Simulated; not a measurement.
Tetragonal perovskite KNbO3 (high-temperature phase), treated with r²SCAN+rVV10 (plane waves, PAW).

Numerical settings: plane-wave cutoff 560 eV, 8×8×8 k mesh, Fermi–Dirac smearing 0.01 eV, no spin polarisation, scalar-relativistic PAW data made under PBE.

Cell (relaxed at this level):

```
CELL_PARAMETERS angstrom
      3.97019     0.00000     0.00000
      0.00000     3.97019     0.00000
      0.00000     0.00000     4.07248
ATOMIC_POSITIONS crystal
  K  0.50000 0.50000 0.49905
  Nb 0.00000 0.00000 0.01557
  O  0.50000 0.00000 0.97471
  O  0.00000 0.50000 0.97471
  O  0.00000 0.00000 0.47077
```

Q: Give the computed band gap.

A: 
- band gap = 2.00 eV (on the SCF k mesh)

Note: the relaxation could not lower the start's symmetry, so the cell can be a saddle point above a distorted one.

Spin–orbit coupling is not included.

Computed values are for the static lattice.
